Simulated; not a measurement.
Gas-phase electronic energies from the program, PBE0-D4/def2-TZVP geometries. CCSD(T)/CBS is the MP2 limit (def2-TZVPP, def2-QZVPP) plus CCSD(T) − MP2 in def2-TZVPP, frozen cores. This one scheme is used for every species, atoms too. Functionals use def2-TZVPP. B3LYP here is the variant with VWN-RPA as its local correlation; programs differ in this. No spin–orbit coupling; open shells (•) take unrestricted orbitals. Spin–orbit coupling would lower the free atoms: a little for C, O. One conformer a species, not always the lowest.

`COCC=N` → 3 C• + 7 H• + N• + O•  (atomization)

`COCC=N`:

```xyz
12

C     0.110    1.232    1.144
O    -0.150    1.285   -0.237
C    -0.534    0.045   -0.763
C     0.595   -0.951   -0.796
N     0.537   -2.184   -0.534
H     0.387    2.238    1.458
H     0.932    0.545    1.382
H    -0.780    0.914    1.703
H    -1.388   -0.380   -0.212
H    -0.859    0.237   -1.791
H     1.561   -0.534   -1.103
H    -0.410   -2.448   -0.251
```

```tsv
level	ΔE (eV)
PBE-D4	49.98
PBE0-D4	48.79
ωB97M-V	48.72
PBE0	48.62
B3LYP	48.37
HF/def2-TZVPP	34.13
CCSD/def2-TZVPP	46.43
SCS-MP2/def2-QZVPP	48.73
```

(1) What does CCSD(T)/CBS give? (Best estimate.)

Largest T1 diagnostic among the species: 0.012.

Answers

(1) Computed: +48.50 eV. The listed levels differ from it by 1.48, 0.29, 0.22, 0.12, -0.13, -14.37, -2.07, 0.23 eV.

From PBE to PBE0 (25 % exact exchange), in def2-TZVPP and without D4, ΔE moves by −1.16 eV: exact exchange takes away binding that semilocal exchange gives to molecules. In def2-TZVPP, CCSD(T) changes the Hartree–Fock value by +13.10 eV (the triples alone add +0.80 eV) and MP2 changes it by +13.86 eV; breaking electron pairs costs correlation energy, which Hartree–Fock lacks.

For atomizations the MP2-based limit and the directly extrapolated one differ by several kJ/mol either way, and by 10 to 25 for some Ge, Se and Sn compounds, so smaller differences from it don't rank the levels.

Wall times of runs on species here (12 atoms): PBE-D4/def2-TZVPP single point, 2.4 s; PBE0-D4/def2-TZVPP single point, 2.4 s; wB97M-V/def2-TZVPP single point, 10 s; PBE0-D4/def2-TZVP relaxation, 21 s; MP2/def2-QZVPP single point, 24 s; CCSD(T)/def2-TZVPP single point, 2.8 min. They ran on 4 threads of Arm Neoverse V1. The hosts were shared with other jobs. The program was a development build.
